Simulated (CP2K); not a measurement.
# BNH4 (SMILES BN): r2SCAN/def2-TZVPP

What is the vertical ionisation energy of BNH4 at r2SCAN/def2-TZVPP? 

The calculation is run with CP2K 2026.2.

1 further run of the same task is left out (set aside as unsound or not needed).

**1. The system as given**

BNH4: 6 atoms, total charge 0, spin state singlet. SMILES: `BN`. Geometry: relaxed at PBE0-D4/def2-TZVP.

Bond lengths: B1–N2 1.385 Å, B1–H3 1.197 Å, B1–H4 1.197 Å, N2–H5 1.006 Å, N2–H6 1.006 Å. Angles: B1–N2–H5 123.2°, B1–N2–H6 123.2°, N2–B1–H3 119.0°, N2–B1–H4 119.0°, H5–N2–H6 113.5°, H3–B1–H4 122.0°.

**2. The energy at r2SCAN/def2-TZVPP**

molecule.xyz

```xyz
6

B     -0.128200    -0.679600    -0.025600
N      0.146100     0.677400     0.010800
H      0.225800    -1.368000     0.887500
H     -0.712000    -1.128700    -0.969200
H     -0.121600     1.313700    -0.720800
H      0.632000     1.121400     0.771300
```

gas.inp

```
&GLOBAL
  PROJECT_NAME gas
  RUN_TYPE ENERGY
  PRINT_LEVEL MEDIUM
&END GLOBAL
&FORCE_EVAL
  METHOD QS
  &DFT
    BASIS_SET_FILE_NAME ./def2_tzvpp.basis
    POTENTIAL_FILE_NAME POTENTIAL
    CHARGE 0
    MULTIPLICITY 1
    &QS
      METHOD GAPW
      EPS_DEFAULT 1.0E-10
    &END QS
    &MGRID
      CUTOFF 280
      REL_CUTOFF 50
      NGRIDS 4
    &END MGRID
    &POISSON
      PERIODIC NONE
      POISSON_SOLVER MULTIPOLE
    &END POISSON
    &SCF
      SCF_GUESS ATOMIC
      EPS_SCF 1.0E-06
      MAX_SCF 30
      &OT ON
        MINIMIZER DIIS
        PRECONDITIONER FULL_ALL
      &END OT
      &OUTER_SCF
        EPS_SCF 1.0E-06
        MAX_SCF 10
      &END OUTER_SCF
    &END SCF
    &XC
      &XC_FUNCTIONAL
        &MGGA_X_R2SCAN
        &END MGGA_X_R2SCAN
        &MGGA_C_R2SCAN
        &END MGGA_C_R2SCAN
      &END XC_FUNCTIONAL
    &END XC
    &PRINT
      &MOMENTS
        PERIODIC F
        REFERENCE COM
        MAX_MOMENT 1
      &END MOMENTS
      &MO_CUBES
        NLUMO 1
        NHOMO -1
        WRITE_CUBE F
      &END MO_CUBES
      &LOWDIN ON
      &END LOWDIN
      &HIRSHFELD OFF
      &END HIRSHFELD
    &END PRINT
  &END DFT
  &SUBSYS
    &CELL
      ABC [angstrom] 8.3 9.7 8.9
      PERIODIC NONE
    &END CELL
    &TOPOLOGY
      COORD_FILE_NAME molecule.xyz
      COORD_FILE_FORMAT XYZ
      &CENTER_COORDINATES
      &END CENTER_COORDINATES
    &END TOPOLOGY
    &KIND B
      BASIS_SET def2-TZVPP
      POTENTIAL ALL
      LEBEDEV_GRID 194
      RADIAL_GRID 100
    &END KIND
    &KIND N
      BASIS_SET def2-TZVPP
      POTENTIAL ALL
      LEBEDEV_GRID 194
      RADIAL_GRID 100
    &END KIND
    &KIND H
      BASIS_SET def2-TZVPP
      POTENTIAL ALL
      LEBEDEV_GRID 194
      RADIAL_GRID 100
    &END KIND
  &END SUBSYS
&END FORCE_EVAL
```

The run is started by

```console
$ OMP_NUM_THREADS=1 cp2k.psmp -i gas.inp > gas.out 2>&1
```

What it wrote, shortened:

```text
CP2K| version string:                                       CP2K version 2026.2
[...]
 GLOBAL| Method name                                                        CP2K
[...]
 GLOBAL| Run type                                                         ENERGY
[...]
 DFT| Spin restricted Kohn-Sham (RKS) calculation                            RKS
 DFT| Multiplicity                                                             1
[...]
 DFT| Charge                                                                   0
[...]
 FUNCTIONAL| MGGA_X_R2SCAN:
[...]
 FUNCTIONAL| MGGA_C_R2SCAN:
[...]
 QS| Method:                                                                GAPW
[...]
 QS| Density cutoff [a.u.]:                                                140.0
[...]
 QS| Relative density cutoff [a.u.]:                                        25.0
[...]
                             - Atoms:                                          6
[...]
                             - Spherical basis functions:                    118
[...]
 Number of electrons:                                                         16
[...]
     1 OT DIIS     0.15E+00    1.3     0.19082288       -77.8638102633 -7.79E+01
[...]
    21 OT DIIS     0.15E+00    1.4     0.00000100       -82.0172036335 -7.21E-10
  *** SCF run converged in    21 steps ***
[...]
  Overlap energy of the core charge distribution:               0.00001713989944
  Self energy of the core charge distribution:                -69.69381038746909
  Core Hamiltonian energy:                                    -11.69330914037882
  Hartree energy:                                              26.28630538129485
  Exchange-correlation energy:                                 -5.59233963720630
[...]
                     Mulliken Population Analysis
 #  Atom  Element  Kind  Atomic population                           Net charge
       1     B        1          4.998245                              0.001755
       2     N        2          7.305090                             -0.305090
       3     H        3          1.028732                             -0.028732
       4     H        3          1.027968                             -0.027968
       5     H        3          0.819985                              0.180015
       6     H        3          0.819981                              0.180019
 # Total charge                             16.000000                  0.000000
[...]
  Dipole moment [Debye]
    X=  0.4013418E+00 Y=  0.1980947E+01 Z=  0.5219567E-01  Total=      2.0218684
[...]
 WARNING : did not converge in ot_eigensolver
 number of iterations          299  exceeded maximum
 current gradient / target gradient   2.8310675339135060E-005  /    1.0000000000000001E-005
[...]
 HOMO - LUMO gap [eV] :    7.249326
 ENERGY| Total FORCE_EVAL ( QS ) energy [hartree]            -82.017203633524815
[...]
```

Wall time 32 s (1 thread of Arm Neoverse V1, shared host); peak memory 0.5 GiB.

**3. The doublet cation, same level**

molecule.xyz is that of step 2.

mol.inp

```
&GLOBAL
   PROJECT_NAME mol
   RUN_TYPE ENERGY
   PRINT_LEVEL MEDIUM
&END GLOBAL
&FORCE_EVAL
   METHOD Quickstep
   &DFT
      BASIS_SET_FILE_NAME ./def2_tzvpp.basis
      POTENTIAL_FILE_NAME POTENTIAL
      CHARGE 1
      MULTIPLICITY 2
      UNRESTRICTED_KOHN_SHAM T
      # Quickstep
      &QS
         METHOD GAPW
         EPS_DEFAULT 1.0E-10
      &END QS
      &MGRID
         CUTOFF 280
         REL_CUTOFF 50
         NGRIDS 4
      &END MGRID
      &POISSON
         PERIODIC NONE
         POISSON_SOLVER MULTIPOLE
      &END POISSON
      &SCF
         SCF_GUESS ATOMIC
         EPS_SCF 1.0E-06
         MAX_SCF 30
         &OT ON
            MINIMIZER CG
            PRECONDITIONER FULL_SINGLE_INVERSE
         &END OT
         &OUTER_SCF
            EPS_SCF 1.0E-06
            MAX_SCF 10
         &END OUTER_SCF
      &END SCF
      &XC
         &XC_FUNCTIONAL
            &MGGA_X_R2SCAN
            &END MGGA_X_R2SCAN
            &MGGA_C_R2SCAN
            &END MGGA_C_R2SCAN
         &END XC_FUNCTIONAL
      &END XC
      &PRINT
         &MOMENTS
            PERIODIC F
            REFERENCE COM
            MAX_MOMENT 1
         &END MOMENTS
         &MO_CUBES
            NLUMO 1
            NHOMO -1
            WRITE_CUBE F
         &END MO_CUBES
         &LOWDIN ON
         &END LOWDIN
         &HIRSHFELD OFF
         &END HIRSHFELD
      &END PRINT
   &END DFT
   # structure
   &SUBSYS
      # vacuum box
      &CELL
         ABC [angstrom] 8.3 9.7 8.9
         PERIODIC NONE
      &END CELL
      &TOPOLOGY
         COORD_FILE_NAME molecule.xyz
         COORD_FILE_FORMAT XYZ
         &CENTER_COORDINATES
         &END CENTER_COORDINATES
      &END TOPOLOGY
      &KIND B
         BASIS_SET def2-TZVPP
         POTENTIAL ALL
         LEBEDEV_GRID 194
         RADIAL_GRID 100
      &END KIND
      &KIND N
         BASIS_SET def2-TZVPP
         POTENTIAL ALL
         LEBEDEV_GRID 194
         RADIAL_GRID 100
      &END KIND
      &KIND H
         BASIS_SET def2-TZVPP
         POTENTIAL ALL
         LEBEDEV_GRID 194
         RADIAL_GRID 100
      &END KIND
   &END SUBSYS
&END FORCE_EVAL
```

The run is started by

```console
$ OMP_NUM_THREADS=1 cp2k.psmp -i mol.inp -o mol.out
```

What it wrote, shortened:

```text
CP2K| version string:                                       CP2K version 2026.2
[...]
 GLOBAL| Method name                                                        CP2K
[...]
 GLOBAL| Run type                                                         ENERGY
[...]
 DFT| Spin unrestricted (spin-polarized) Kohn-Sham calculation               UKS
 DFT| Multiplicity                                                             2
[...]
 DFT| Charge                                                                   1
[...]
 FUNCTIONAL| MGGA_X_R2SCAN:
[...]
 FUNCTIONAL| MGGA_C_R2SCAN:
[...]
 QS| Method:                                                                GAPW
[...]
 QS| Density cutoff [a.u.]:                                                140.0
[...]
 QS| Relative density cutoff [a.u.]:                                        25.0
[...]
                             - Atoms:                                          6
[...]
                             - Spherical basis functions:                    118
[...]
 Number of electrons:                                                          8
[...]
     1 OT CG       0.80E-01    2.6     0.25503123       -77.3539293696 -7.74E+01
[...]
     3 OT CG       0.58E-02    2.8     0.00000093       -81.6041849397 -5.30E-09
  *** SCF run converged in     3 steps ***
[...]
  Overlap energy of the core charge distribution:               0.00001713989944
  Self energy of the core charge distribution:                -69.69381038746909
  Core Hamiltonian energy:                                    -11.92325752672233
  Hartree energy:                                              26.63717420215409
  Exchange-correlation energy:                                 -5.29901753532363
[...]
  Dipole moment [Debye]
    X=  0.3483000E+00 Y=  0.1713521E+01 Z=  0.4451894E-01  Total=      1.7491277
[...]
 HOMO - LUMO gap [eV] :    0.471388
 ENERGY| Total FORCE_EVAL ( QS ) energy [hartree]            -81.604184939705689
[...]
```

Run time: 11 min. Hardware: 1 thread of Arm Neoverse V1, shared host; peak memory 0.62 GiB.

**4. Summary of results**

At r2SCAN/def2-TZVPP:

| quantity | value |
| --- | --- |
| singlet BNH4: total energy | -82.01720 Eh |
| singlet BNH4: dipole moment | 2.02 D |
| singlet BNH4: HOMO energy | -7.57 eV |
| singlet BNH4: LUMO energy | -0.32 eV |
| singlet BNH4: HOMO–LUMO gap | 7.25 eV |
| doublet cation: total energy | -81.60418 Eh |
| doublet cation: HOMO energy (highest over α and β) | -15.23 eV |
| doublet cation: LUMO energy (lowest over α and β) | -14.76 eV |
| doublet cation: ⟨S²⟩ | 0.770 |
| vertical ionisation energy (to the doublet cation) | 11.239 eV |

What this shows: The vertical ionisation energy comes to 11.24 eV (1084 kJ/mol). The negative HOMO energy of the first species, 7.57 eV, lies 3.67 eV below that difference.
